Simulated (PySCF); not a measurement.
These 2 structures share the formula C4H8F2. Theory: PySCF 2.14.0, PBE0-D3(BJ)/def2-SVP geometry optimisation, gas phase. One conformer each; no zero-point energy, no entropy. No frequencies were run at this level. Point groups hold within 0.08 Å.

**Question.** Rank from lowest to highest electronic energy at this level (kcal/mol).
A. `[CH3:1][C@@H:2]([F:3])[C@@H:4]([CH3:5])[F:6]` with C1–C2–C4–C5 -169°
B. `[CH3:1][CH2:2][CH2:3][CH:4]([F:5])[F:6]` with C1–C2–C3–C4 -177°, C2–C3–C4–F5 61°

**Answer.** B (0.0), A (5.0).

As drawn, the lower has two fluorines on one carbon, which the higher lacks.

```csv
SMILES,E (Eh),E rel (kcal/mol),dipole (D),point group,"A, B, C (MHz)"
CCCC(F)F,-356.29631,0.0,2.14,C1,"7862, 1745, 1528"
C[C@@H](F)[C@@H](C)F,-356.28830,5.0,2.31,C2,"4714, 2962, 2282"
```

**Question.** How do the relative energies change in single points at PBE0/pcSseg-1 (no added dispersion term) on the same geometries?

**Answer.** 
| SMILES | PBE0-D3(BJ)/def2-SVP (kcal/mol) | PBE0/pcSseg-1 (kcal/mol) | shift |
| --- | --- | --- | --- |
| CCCC(F)F | 0.0 | 0.0 | 0.0 |
| C[C@@H](F)[C@@H](C)F | 5.0 | 4.6 | -0.4 |

Each column counts from its own lowest isomer. The order is unchanged; the largest shift is 0.4 kcal/mol.

**Question.** As an exercise, what shares would exp(−E/RT) give at 2000 K from these electronic energies alone (no entropy, no degeneracies)?

**Answer.** RT = 3.974 kcal/mol: CCCC(F)F 78.0 %, C[C@@H](F)[C@@H](C)F 22.0 %.

Wall times with 14 atoms in the input: PBE0/pcSseg-1 NMR shielding (2 runs), 11 to 12 s each; PBE0-D3(BJ)/def2-SVP geometry optimisation (2 runs), 21 to 30 s each. They ran on one thread of Arm Neoverse V1 (where recorded). The times give a sense of scale, and aren't a controlled comparison. Some hosts were shared with other jobs.
